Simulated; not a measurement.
Input file:

```yaml
crystal:
  periodic: [false, false, false]
  atoms:
    - {symbol: Al, position_ang: [0.000000, 0.000000, 1.840546]}
    - {symbol: P, position_ang: [0.000000, 0.000000, -1.697047]}
    - {symbol: C, position_ang: [0.000000, 0.000000, -0.143499]}
basis:
  gaussian: {orbitals: cc-pVDZ}
magnetization: {spin_polarized: true, initial_magnetization: 0}
correlation: {method: ccsdt_q, electrons: outside_noble_gas}
```

```sh
$ dft run in.yaml --threads 2 --pin off --events-out ev --progress --plain --max-ram 24576MiB --backend cuda --devices 0, --max-vram 18GiB
```

The program prints:

```
921 factors; integrals over basis functions are off by at most 1.5e-7 eV
mean field evaluation 1: about -16882.0771 eV, gradient 1.6e1 eV
mean field evaluation 2: about -16882.0835 eV, gradient 1.6e1 eV
mean field evaluation 4: about -16883.7165 eV, gradient 2.1e0 eV
mean field evaluation 8: about -16883.7586 eV, gradient 8.2e-5 eV
mean field evaluation 16: about -16883.7449 eV, gradient 3.8e-1 eV
mean field evaluation 32: about -16883.8720 eV, gradient 1.9e-3 eV
mean field evaluation 64: about -16883.8721 eV, gradient 2.6e-2 eV
mean field evaluation 96: about -16883.7267 eV, gradient 1.3e0 eV
mean field evaluation 128: about -16881.6891 eV, gradient 3.5e-4 eV
mean field evaluation 160: about -16880.9273 eV, gradient 8.0e-1 eV
...
cycle   5  -8.79092213 eV  change    3.5e-3 eV  update   5.1e-3
cycle   6  -8.79841704 eV  change   -7.5e-3 eV  update   2.2e-3
cycle   7  -8.80004996 eV  change   -1.6e-3 eV  update   1.1e-3
cycle   8  -8.79908892 eV  change    9.6e-4 eV  update   3.8e-4
cycle   9  -8.79930909 eV  change   -2.2e-4 eV  update   1.6e-4
cycle  10  -8.79941554 eV  change   -1.1e-4 eV  update   5.3e-5
cycle  11  -8.79941903 eV  change   -3.5e-6 eV  update   2.3e-5
cycle  12  -8.79942962 eV  change   -1.1e-5 eV  update   1.1e-5
cycle  13  -8.79943179 eV  change   -2.2e-6 eV  update   4.3e-6
cycle  14  -8.79943098 eV  change    8.1e-7 eV  update   1.5e-6
perturbative correction -0.05400220 eV, -0.0019845443 hartree
Total energy: -16892.61204669 eV, -620.7920424923 hartree
```

Ran on 2 threads of AMD EPYC 7R13 with a shared H100 80 GB, shared host: 18 s wall, 0.82 GiB peak host memory.
